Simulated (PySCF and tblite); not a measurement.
Results of a calculation; reference values are marked as such.
System: C₄H₆O₂, numbered as in [CH3:1]/[C:2]([OH:3])=[CH:4]/[CH:5]=[O:6].

Geometries: PBE0-D3(BJ)/def2-SVP; energies: PBE0/pcSseg-1 + D3(BJ); zero-point and thermal terms from GFN2-xTB harmonic modes (soft modes blended into free rotors). Rates follow Eyring's equation with the number of equivalent paths and no tunnelling. Run with tblite and PySCF.

(1) How high is the barrier to the rotation about the C2–O3 bond (torsion C1–C2–O3–H from 180° to 360°, rising), through which structure does it pass, and what rate follows at 298 K?

## Answers

(1) The electronic barrier is 6.7 kcal/mol and ΔG‡(298 K) 6.0 kcal/mol, over a C1 saddle with an imaginary mode of 514i cm⁻¹ (GFN2-xTB). With 2 equivalent paths, k is 4.9×10⁸ s⁻¹, a mean lifetime of the start of 2.1 ns against this motion. The end lies 1.6 kcal/mol above the start in free energy.

Time and hardware: the calculation behind this (12 atoms in its input) took 2.5 min of wall time on one thread of Intel Xeon Platinum 8488C, with a peak memory of 0.64 GiB. The host was shared with other jobs.
